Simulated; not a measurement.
Related cells compared by their volume per atom.

Cell A: Si (Ia-3), 8 atoms in the cell; this is a cell whose start was taken from, or built on, an entry of a structure database, and that this text hasn't matched to a measured one, k-point mesh 8×8×8 on the run's own vectors.
```yaml
crystal:
  lattice:
    - [-3.32881, 3.32881, 3.32881]
    - [3.32881, -3.32881, 3.32881]
    - [3.32881, 3.32881, -3.32881]
  atoms:
    - { symbol: Si, position: [0.20300, 0.20300, 0.20300] }
    - { symbol: Si, position: [0.79700, 0.79700, 0.79700] }
    - { symbol: Si, position: [0.00000, 0.29700, 0.50000] }
    - { symbol: Si, position: [0.00000, 0.70300, 0.50000] }
    - { symbol: Si, position: [0.29700, 0.50000, 0.00000] }
    - { symbol: Si, position: [0.70300, 0.50000, 0.00000] }
    - { symbol: Si, position: [0.50000, 0.00000, 0.29700] }
    - { symbol: Si, position: [0.50000, 0.00000, 0.70300] }
```

Cell B: Si (R-3), 8 atoms in the cell; this is a cell whose start was taken from, or built on, an entry of a structure database, and that this text hasn't matched to a measured one, k-point mesh 8×8×8 on the run's own vectors.
```
Si
1.0
    0.00000     0.00000     5.66272
   -4.72169    -2.72607    -1.88757
    4.72169    -2.72607    -1.88757
Si
8
Cartesian
  1.42537  -3.55910   0.48948
 -1.42537  -1.89304   1.39809
  2.36959  -2.43818   2.37705
 -2.36959  -3.01395  -0.48948
  0.92673  -2.18092  -1.39809
 -0.92673  -3.27122   3.28567
  0.00000   0.00000   4.04305
  0.00000   0.00000   1.61968
```

Plane-wave PAW calculations with the program, its PAW set soft_1. Each column's cells are at rest at that level. The structures are the rest points that the relaxations reached, not proven lowest. The meshes named are those of the closing points.

Values (Å³):

```json
[
 {"cell": "A", "PBE": "18.44", "r2SCAN (own geometry)": "18.36"},
 {"cell": "B", "PBE": "18.22", "r2SCAN (own geometry)": "18.18"}
]
```

With PBE the value of A exceeds that of B by 0.22 Å³. With r2SCAN (own geometry) the value of A exceeds that of B by 0.18 Å³.
